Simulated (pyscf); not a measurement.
Structures and frequencies: ωB97X-D3(BJ)/def2-SVP in PySCF.

Q: Estimate the classical barrier height and the reaction energy of H₃C–ZnH + methyl (CH₃•) -> ethane (H₃C–CH₃) + ZnH• at PBE0-D3(BJ)/def2-TZVP. The step runs on the doublet surface, breaks C–Zn and forms C–C; take the separated reactants as zero.

A: ΔE‡ = 104.5 kJ/mol, ΔE = -97.1 kJ/mol. ωB97M-D3(BJ)/def2-TZVP gives 123.2 kJ/mol and -93.5 kJ/mol. Zero-point energy shifts the barrier by +9.4 kJ/mol. It is a substitution at C, with an imaginary mode of 1118i cm⁻¹. The same reactants can more easily swap methyl groups at Zn, an identity exchange that gives back H₃C–ZnH + CH₃• (barrier +7.0 kJ/mol at ωB97M-D3(BJ)/def2-TZVP, against +123.2 kJ/mol here). One saddle was located; it need not be the lowest between these sides. The angle at the attacked C is 180°. Elements up to Kr have no core potential and no relativistic terms here.
